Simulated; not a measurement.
Program: an electronic-structure code.

Input file:

```yaml
crystal:
  periodic: [false, false, false]
  atoms:
    - { symbol: B, position_ang: [0.0, 0.0, 0.0] }
    - { symbol: F, position_ang: [0.0, 0.0, 1.67] }
    - { symbol: H, position_ang: [1.0305, 0.0, -0.595] }
    - { symbol: H, position_ang: [-1.0305, 0.0, -0.595] }
    - { symbol: P, position_ang: [0.0924, -2.0952, 0.6969] }
    - { symbol: H, position_ang: [-0.6759, -2.9172, -0.1694] }
    - { symbol: H, position_ang: [1.442, -2.5368, 0.6936] }
    - { symbol: H, position_ang: [0.047, -1.0662, 1.6663] }
magnetization:
  spin_polarized: true
  initial_magnetization: 1
basis:
  gaussian: { orbitals: def2-SVP }
hamiltonian:
  xc: b3lyp
neb:
  order_check: false
  images: 5
  f_tol: 0.05
  max_iterations: 8
  final_atoms:
    - { symbol: B, position_ang: [0.0, 0.0, 0.0] }
    - { symbol: F, position_ang: [0.0, 0.0, 1.67] }
    - { symbol: H, position_ang: [1.0305, 0.0, -0.595] }
    - { symbol: H, position_ang: [-1.0305, 0.0, -0.595] }
    - { symbol: P, position_ang: [0.0924, -2.0952, 0.6969] }
    - { symbol: H, position_ang: [-0.6759, -2.9172, -0.1694] }
    - { symbol: H, position_ang: [1.442, -2.5368, 0.6936] }
    - { symbol: H, position_ang: [0.047, -1.0662, 1.6663] }
  initial_path:
    images:
      - { positions_ang: [[0.0, 0.0, 0.0], [0.0, 0.0, 1.67], [1.0305, 0.0, -0.595], [-1.0305, 0.0, -0.595], [0.0924, -2.0952, 0.6969], [-0.6759, -2.9172, -0.1694], [1.442, -2.5368, 0.6936], [0.047, -1.0662, 1.6663]] }
      - { positions_ang: [[0.0, 0.0, 0.0], [0.0, 0.0, 1.67], [1.0305, 0.0, -0.595], [-1.0305, 0.0, -0.595], [0.0924, -2.0952, 0.6969], [-0.6759, -2.9172, -0.1694], [1.442, -2.5368, 0.6936], [0.047, -1.0662, 1.6663]] }
      - { positions_ang: [[0.0, 0.0, 0.0], [0.0, 0.0, 1.67], [1.0305, 0.0, -0.595], [-1.0305, 0.0, -0.595], [0.0924, -2.0952, 0.6969], [-0.6759, -2.9172, -0.1694], [1.442, -2.5368, 0.6936], [0.047, -1.0662, 1.6663]] }
      - { positions_ang: [[0.0, 0.0, 0.0], [0.0, 0.0, 1.67], [1.0305, 0.0, -0.595], [-1.0305, 0.0, -0.595], [0.0924, -2.0952, 0.6969], [-0.6759, -2.9172, -0.1694], [1.442, -2.5368, 0.6936], [0.047, -1.0662, 1.6663]] }
      - { positions_ang: [[0.0, 0.0, 0.0], [0.0, 0.0, 1.67], [1.0305, 0.0, -0.595], [-1.0305, 0.0, -0.595], [0.0924, -2.0952, 0.6969], [-0.6759, -2.9172, -0.1694], [1.442, -2.5368, 0.6936], [0.047, -1.0662, 1.6663]] }
      - { positions_ang: [[0.0, 0.0, 0.0], [0.0, 0.0, 1.67], [1.0305, 0.0, -0.595], [-1.0305, 0.0, -0.595], [0.0924, -2.0952, 0.6969], [-0.6759, -2.9172, -0.1694], [1.442, -2.5368, 0.6936], [0.047, -1.0662, 1.6663]] }
      - { positions_ang: [[0.0, 0.0, 0.0], [0.0, 0.0, 1.67], [1.0305, 0.0, -0.595], [-1.0305, 0.0, -0.595], [0.0924, -2.0952, 0.6969], [-0.6759, -2.9172, -0.1694], [1.442, -2.5368, 0.6936], [0.047, -1.0662, 1.6663]] }
```

Command:

```bash
$ dft run input.yaml --threads 1 --pin off --max-ram 2048MiB --backend cpu --events-out ev --progress --plain --runs-dir out
```

Task: What does the program answer?

Result: The input was rejected before any iteration.

```
Error: invalid value for `neb.final_atoms`: is identical to crystal.atoms — the two endpoints must differ for a path to exist
```

The B3LYP/def2-SVP path search behind this (8 atoms in its input) lasted 0.03 s of wall time on one thread of Arm Neoverse V2. The host was shared with other jobs. The program was a development build.
